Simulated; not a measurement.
C2H4ClNO, SMILES `NC(=O)CCl`. The species carries charge 0 and has multiplicity 1. All single points use the PBE0-D4/def2-TZVP geometry. It is one conformer, not always the lowest.

```xyz
9

N    -1.214    0.615    0.121
C     0.115    0.583    0.312
O     0.755    1.457    0.855
C     0.868   -0.639   -0.186
Cl   -0.101   -1.900   -0.986
H    -1.723    1.418    0.446
H    -1.692   -0.140   -0.336
H     1.367   -1.095    0.667
H     1.624   -0.300   -0.893
```

Q: What is the dipole moment at B3LYP/def2-TZVPP? (Best estimate.)

A: the program gave: 2.23 D, with components (-1.85, -0.98, -0.78) D in this frame, pointing from negative to positive charge.

Q: And with PBE, r2SCAN, ωB97M-V? (Estimate.)

A: Computed: PBE 2.14 D, r2SCAN 2.15 D, ωB97M-V 2.26 D.

Q: Give the Mulliken charges with B3LYP, ωB97M-V, r2SCAN in def2-TZVPP. (Estimate.)

A: the program gave:
```
atom  B3LYP  ωB97M-V  r2SCAN
  N1  -0.24    -0.21   -0.29
  C2   0.21     0.22    0.26
  O3  -0.34    -0.35   -0.38
  C4  -0.07    -0.13    0.02
 Cl5  -0.16    -0.13   -0.18
  H6   0.18     0.16    0.20
  H7   0.16     0.14    0.18
  H8   0.13     0.15    0.09
  H9   0.13     0.15    0.09
```

B3LYP here is the variant with VWN-RPA as its local correlation; programs differ in this.

Wall-clock times of runs on this molecule (9 atoms): PBE0-D4/def2-TZVPP single point, 4.4 s; B97M-V/def2-TZVPP single point, 15 s; wB97M-V/def2-TZVPP single point, 18 s; PBE0-D4/def2-TZVP relaxation, 42 s; PBE0-D4/def2-TZVP vibrational analysis, 3.4 min. They ran on 2 threads of Arm Neoverse V1. The hosts were shared, and the program was a development build.
